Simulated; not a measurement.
A run for the program: R-wB97M-V/def2-TZVPP on CH4S (SMILES CS), a point of a torsion scan.

Input:
```yaml
crystal:
  periodic: [false, false, false]
  atoms:
    - {symbol: C, position_ang: [-0.50668312, 0.00677992, 0.01054770]}
    - {symbol: S, position_ang: [1.15330870, 0.74535145, -0.13759799]}
    - {symbol: H, position_ang: [-0.60844120, -0.46853677, 0.98011605]}
    - {symbol: H, position_ang: [-1.21852830, 0.81934988, -0.08789594]}
    - {symbol: H, position_ang: [-0.65556774, -0.71642091, -0.78649594]}
    - {symbol: H, position_ang: [1.82191761, -0.29706422, 0.35016031]}
basis:
  gaussian:
    orbitals: def2-TZVPP
hamiltonian:
  xc: {name: wB97M-V}
scf: {lower_state_search: off}
```

Output:

```
WARN dft: RAYON_NUM_THREADS=2 ignored (pool sized by the plan → 2); use --threads N
Functional definition: wB97M-V
these checks for a lower state are left out or cut short: stability, starts, cluster_reference, orbital_swaps, neighbouring_geometries, increment
integrals: 0.05 GiB planned
707 factors; their error is unknown
integrals: 0.08 GiB planned
168 factors; integrals over basis functions are off by at most 1.2e-5 eV
mean field: 0.50 GiB planned
mean field evaluation 1: about -11935.2999 eV, gradient 2.7e1 eV
mean field evaluation 2: about -11936.0390 eV, gradient 1.9e1 eV
mean field evaluation 4: about -11936.9064 eV, gradient 5.3e-1 eV
mean field evaluation 8: about -11936.9083 eV, gradient 3.0e-1 eV
mean field evaluation 16: about -11936.9084 eV, gradient 1.1e-5 eV
mean field -11936.90841057 eV, -438.6732929614 hartree, gradient 2.5e-6 eV, S^2 0.000000; 0 other end points of the search recorded, 0 dependent functions left out
reference -11936.90844641 eV, -438.6732942784 hartree; 13, 13 occupied and 116, 116 virtual orbitals, 707 factors
Total energy: -11936.90844641 eV, -438.6732942784 hartree
Checks for a lower state left out: stability, starts, cluster_reference, orbital_swaps, neighbouring_geometries, increment
```

The run converged.

Cost: roughly 4 core-seconds.
